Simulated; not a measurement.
C5. Total charge 0; singlet. Geometry PBE-D4/def2-SVP.

```csv
atom,x (Å),y (Å),z (Å)
C1,0.3115,0.0318,-0.9290
C2,0.0077,0.9750,0.1021
C3,-0.4273,0.7740,1.3787
C4,-0.1425,-0.4502,0.3698
C5,0.2506,-1.3305,-0.9215
```

The restricted singlet is unstable towards broken spin symmetry in Hartree–Fock (as tested in another run); at PBE-D4/def2-TZVP, r2SCAN-D4/def2-TZVP, PBE0-D4/def2-TZVP, BHLYP-D4/def2-TZVP this wasn't settled. Another isomer (singlet) lies 2.21 eV lower at PBE0-D4/def2-TZVP; other spin states weren't run for this one.

(1) Estimate the orbital energies around the gap (eV) with PBE-D4/def2-TZVP, r2SCAN-D4/def2-TZVP, PBE0-D4/def2-TZVP, BHLYP-D4/def2-TZVP.

Results:

(1) 
```
orbital  PBE-D4/def2-TZVP  r2SCAN-D4/def2-TZVP  PBE0-D4/def2-TZVP  BHLYP-D4/def2-TZVP
 HOMO−5            -12.76               -13.12             -14.18              -15.30
 HOMO−4            -11.16               -11.53             -12.52              -13.70
 HOMO−3            -10.44               -10.79             -11.89              -13.22
 HOMO−2             -8.23                -8.67              -9.85              -11.35
 HOMO−1             -7.78                -7.94              -8.76               -9.70
   HOMO             -6.97                -7.29              -8.38               -9.55
   LUMO             -4.66                -4.44              -3.51               -2.24
 LUMO+1             -4.29                -4.17              -3.28               -2.14
 LUMO+2             -2.89                -2.63              -1.81               -0.58
 LUMO+3             -1.46                -1.14              -0.31                0.92
 LUMO+4             -0.39                 0.03               0.91                2.23
 LUMO+5              1.26                 2.07               2.17                2.85
```

Wall times with 5 atoms in the input: PBE-D4/def2-TZVP single point, 0.95 s; PBE0-D4/def2-TZVP single point, 1 s; BHLYP-D4/def2-TZVP single point, 1.1 s; r2SCAN-D4/def2-TZVP single point, 1.7 s. They ran on 4 threads of Arm Neoverse V2. Launch command: `dft run in.yaml --threads 4 --pin off --events-out ev --progress --plain --max-ram 3916MiB`. Each time covers all that its run computed. The hosts were shared, so the times are rough. The program was a development build.
